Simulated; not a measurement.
Reaction (isomerisation): `CN(C)C#CO` → `COCCC#N`

Isolated molecules relaxed with PBE0-D4/def2-TZVP; ΔE leaves out vibrations. CCSD(T)/CBS adds triple-zeta CCSD(T) − MP2 to the extrapolated MP2 energy (def2 sets, frozen cores). DFT in def2-TZVPP. Each species was taken in one conformer, which may not be the lowest.

(1) Is it downhill or uphill in electronic energy at CCSD(T)/CBS, and by how much? (Estimate.)

(2) What do these levels give: B2PLYP, PBE0, HF/def2-QZVPP, MP2/def2-QZVPP, SCS-MP2/def2-QZVPP, CCSD/CBS(def2)? (Estimate.)

Largest T1 diagnostic among the species: 0.012.

Answers

(1) Computed: Downhill: ΔE = -201.4 kJ/mol.

(2) Computed: B2PLYP -197.5, PBE0 -178.2, HF/def2-QZVPP -216.9, MP2/def2-QZVPP -200.8, SCS-MP2/def2-QZVPP -209.1, CCSD/CBS(def2) -202.7 kJ/mol.

In def2-TZVPP, CCSD(T) changes the Hartree–Fock value by +7.9 kJ/mol (the triples alone add +1.3 kJ/mol) and MP2 changes it by +11.8 kJ/mol. From PBE to PBE0 (25 % exact exchange), in def2-TZVPP and without D4, ΔE moves by −4.9 kJ/mol.

Wall times of runs on species here (13 atoms): PBE0-D4/def2-TZVPP single point (2 runs), 1.7 to 3.4 s each; CCSD(T)/def2-TZVPP single point (2 runs), 2.4 to 3.1 min each. They ran on 4 threads of Intel Xeon 6975P-C or Intel Xeon Platinum 8488C. The hosts were shared with other jobs. The program was a development build.
